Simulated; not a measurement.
# Relative stability

The two ends of one reaction step of C2H5FOS, closed shell (PBE0-D4/def2-TZVP).

A:

```
10
angstrom
H -0.7077 -1.5434 0.0790
O -0.9506 -0.5926 0.1724
C 0.0955 0.1727 -0.0128
C -0.2348 1.6165 0.1217
S 1.6129 -0.3742 -0.3557
H 0.9544 -2.2651 -0.3015
F 0.2521 -2.9234 -0.1835
H -1.0149 1.8738 -0.6000
H 0.6408 2.2384 -0.0377
H -0.6474 1.7974 1.1180
```

B:

H1  (-0.651, -2.169, 0.040)
O2  (-0.963, -0.608, 0.175)
C3  (-0.034, 0.157, 0.014)
C4  (-0.212, 1.641, 0.118)
S5  (1.608, -0.345, -0.353)
H6  (1.339, -1.668, -0.355)
F7  (-0.235, -3.019, -0.085)
H8  (-0.966, 1.949, -0.610)
H9  (0.712, 2.189, -0.055)
H10  (-0.598, 1.872, 1.113)
(Å)

Computed with an electronic-structure code (basis: def2-TZVPP); correlated methods freeze the cores. B3LYP uses VWN-RPA correlation.

Question: Which structure is lower at CCSD(T), and by how much? (Judge from chemistry; the value comes from the calculation.)

Answer: By the calculation: B, by 0.083 eV (electronic energy, against the other). By their contacts, A is a complex of C₂H₄OS (CC(O)=S) + HF and B is a complex of C₂H₄OS (CC(=O)S) + HF.

Question: Do the other methods give the same order? (A judgement: the text doesn't fix the answer.)

Answer: Computed: Not all: SPW92 gives the other order.

```json
{"method": "SPW92", "E(B) − E(A) (eV)": "0.109"}
{"method": "PBE-D4", "E(B) − E(A) (eV)": "-0.030"}
{"method": "BLYP-D4", "E(B) − E(A) (eV)": "-0.099"}
{"method": "r2SCAN-D4", "E(B) − E(A) (eV)": "-0.040"}
{"method": "B97M-V", "E(B) − E(A) (eV)": "-0.084"}
{"method": "PBE0-D4", "E(B) − E(A) (eV)": "-0.027"}
{"method": "B3LYP-D4", "E(B) − E(A) (eV)": "-0.086"}
{"method": "r2SCAN0-D4", "E(B) − E(A) (eV)": "-0.031"}
{"method": "BHLYP-D4", "E(B) − E(A) (eV)": "-0.096"}
{"method": "CAM-B3LYP-D4", "E(B) − E(A) (eV)": "-0.079"}
{"method": "wB97X-V", "E(B) − E(A) (eV)": "-0.094"}
{"method": "wB97M-V", "E(B) − E(A) (eV)": "-0.046"}
{"method": "B2PLYP", "E(B) − E(A) (eV)": "-0.081"}
{"method": "PBE-QIDH", "E(B) − E(A) (eV)": "-0.036"}
{"method": "RPA on PBE", "E(B) − E(A) (eV)": "-0.099"}
{"method": "HF", "E(B) − E(A) (eV)": "-0.204"}
{"method": "MP2", "E(B) − E(A) (eV)": "-0.056"}
{"method": "CCSD", "E(B) − E(A) (eV)": "-0.111"}
{"method": "CCSD(T)", "E(B) − E(A) (eV)": "-0.083"}
```

No T1 diagnostic of these runs exceeds 0.016.

For scale, one of the runs: CCSD(T)/def2-TZVPP, 236 basis functions, launched by `dft run in.yaml --threads 4 --pin off --events-out ev --progress --plain --max-ram 9574MiB`. The run took 65 s on 4 CPU threads of a Oxide Virtual Turin-like (shared host), with 4.6 GiB of host memory at its peak.
